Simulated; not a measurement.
Frontier orbitals of `OC(O)F`.

```xyz
7

O     1.148    0.307    0.143
C    -0.110    0.067   -0.374
O    -1.015   -0.327    0.573
F     0.081   -0.916   -1.293
H     1.070    1.014    0.791
H    -0.540    0.934   -0.885
H    -0.634   -1.078    1.046
```

Charge 0, multiplicity 1. Geometry: relaxed with PBE0-D4/def2-TZVP. It is one conformer, not always the lowest. Basis def2-TZVPP.

A caution on the coupled-cluster cation, which keeps the state that its UHF reference found: large T1 diagnostic of the cation.

Question: Compute the vertical ionisation energy as the energy of the cation minus that of the neutral molecule, at each level. (Best estimate.)

Answer: The calculation gave: 
```json
{"level": "PBE-D4/def2-TZVPP", "IE (eV)": "11.28", "difference from CCSD(T)/CBS(def2)": "-1.05"}
{"level": "r2SCAN-D4/def2-TZVPP", "IE (eV)": "11.48", "difference from CCSD(T)/CBS(def2)": "-0.85"}
{"level": "PBE0-D4/def2-TZVPP", "IE (eV)": "11.75", "difference from CCSD(T)/CBS(def2)": "-0.58"}
{"level": "B3LYP-D4/def2-TZVPP", "IE (eV)": "11.79", "difference from CCSD(T)/CBS(def2)": "-0.54"}
{"level": "ωB97X-V/def2-TZVPP", "IE (eV)": "11.97", "difference from CCSD(T)/CBS(def2)": "-0.36"}
{"level": "ωB97M-V/def2-TZVPP", "IE (eV)": "11.96", "difference from CCSD(T)/CBS(def2)": "-0.37"}
{"level": "B2PLYP/def2-TZVPP", "IE (eV)": "12.01", "difference from CCSD(T)/CBS(def2)": "-0.32"}
{"level": "HF/def2-TZVPP", "IE (eV)": "11.04", "difference from CCSD(T)/CBS(def2)": "-1.29"}
{"level": "MP2/def2-TZVPP", "IE (eV)": "12.62", "difference from CCSD(T)/CBS(def2)": "0.28"}
{"level": "CCSD/def2-TZVPP", "IE (eV)": "12.15", "difference from CCSD(T)/CBS(def2)": "-0.18"}
{"level": "CCSD(T)/def2-TZVPP", "IE (eV)": "12.12", "difference from CCSD(T)/CBS(def2)": "-0.21"}
{"level": "HF/def2-QZVPP", "IE (eV)": "11.05", "difference from CCSD(T)/CBS(def2)": "-1.28"}
{"level": "MP2/def2-QZVPP", "IE (eV)": "12.74", "difference from CCSD(T)/CBS(def2)": "0.41"}
{"level": "HF/CBS(def2)", "IE (eV)": "11.05", "difference from CCSD(T)/CBS(def2)": "-1.28"}
{"level": "MP2/CBS(def2)", "IE (eV)": "12.83", "difference from CCSD(T)/CBS(def2)": "0.50"}
{"level": "CCSD/CBS(def2)", "IE (eV)": "12.36", "difference from CCSD(T)/CBS(def2)": "0.03"}
{"level": "CCSD(T)/CBS(def2)", "IE (eV)": "12.33", "difference from CCSD(T)/CBS(def2)": "0.00"}
```

B3LYP here is the variant with VWN-RPA as its local correlation; programs differ in this.

Wall-clock times of runs on this molecule (7 atoms): PBE-D4/def2-TZVPP single point, 1.8 s; B3LYP-D4/def2-TZVPP single point, 2.6 s; wB97X-V/def2-TZVPP single point, 5 s; wB97M-V/def2-TZVPP single point, 7.5 s; PBE0-D4/def2-TZVP relaxation, 15 s; PBE0-D4/def2-TZVP vibrational analysis, 60 s. They ran on 2 threads of Arm Neoverse V1. The hosts were shared, so the times are rough. The program was a development build.
